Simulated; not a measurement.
Chalcopyrite AgAlS₂, treated with LDA (PAW).

Numerical settings: plane-wave cutoff 520 eV, 8×8×8 k mesh, Fermi–Dirac smearing 0.01 eV, no spin polarisation, scalar-relativistic PAW data made under PBE.

Computed points:

```tsv
V (Å³/atom)	E − E_lowest (meV/atom)	P (GPa)
19.255	8.92	3.70
19.656	2.15	1.75
20.057	0.00	0.00
20.458	1.99	-1.56
20.859	7.66	-2.95
```

Question: Estimate the bulk modulus from the pressures at 19.656 and 20.458 Å³/atom, and compare it with a fit to all energies.

Answer: B = −V dP/dV. Between V = 19.656 and 20.458 Å³/atom, dP/dV = (-1.56 − (1.75))/(20.458 − 19.656) = -4.13 GPa per Å³/atom; at the midpoint 20.057 Å³/atom this gives B ≈ 82.8 GPa. The third-order Birch–Murnaghan fit gives V0 = 20.057 Å³/atom, B0 = 82.4 GPa, B′ = 4.7, which lies within 1 % of that estimate.

Shape and atoms are relaxed at each volume.

Note: the bulk modulus comes from volumes at which shape and atoms were relaxed.

Static lattice: no zero-point or thermal effects.

The program is an electronic-structure code.
